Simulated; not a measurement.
Input file for the program: U-CCSD(T)/cc-pVDZ on HF, a point of a bond scan (R = 1.387 Å).

Input:
```yaml
crystal:
  periodic: [false, false, false]
  atoms:
    - {symbol: F, position_ang: [-0.00000000, -0.00000000, -0.09245145]}
    - {symbol: H, position_ang: [0.00000000, 0.00000000, 1.29432030]}
basis:
  gaussian:
    orbitals: cc-pVDZ
correlation: {method: ccsd_t, electrons: outside_noble_gas}
scf: {omitted_lower_state_checks: [cluster_reference]}
magnetization: {spin_polarized: true, initial_magnetization: 0}
```

The head of its log:

```
WARN dft: RAYON_NUM_THREADS=1 ignored (pool sized by the plan → 1); use --threads N
Functional definition: HF
these checks for a lower state are left out or cut short: cluster_reference
integrals: 0.00 GiB planned
172 factors; integrals over basis functions are off by at most 1.5e-3 eV
mean field: 0.04 GiB planned
mean field evaluation 1: about -2716.4632 eV, gradient 2.1e1 eV
mean field evaluation 2: about -2716.4632 eV, gradient 2.1e1 eV
mean field evaluation 4: about -2718.4989 eV, gradient 2.3e0 eV
mean field evaluation 8: about -2718.5425 eV, gradient 6.0e-5 eV
mean field evaluation 16: about -2718.6960 eV, gradient 1.1e-1 eV
mean field -2718.69675890 eV, -99.9102630906 hartree, gradient 2.3e-6 eV, S^2 0.325156; 1 other end points of the search recorded, 0 dependent functions left out
1 core orbitals not correlated
reference -2718.69675890 eV, -99.9102630906 hartree; 4, 4 occupied and 14, 14 virtual orbitals, 172 factors
```

Q: Predict the final total energy.

A: -100.1361 hartree (reference determinant -99.9103, T1 diagnostic 0.082). Its determinant has ⟨S²⟩ = 0.33, a mixture of spin states.
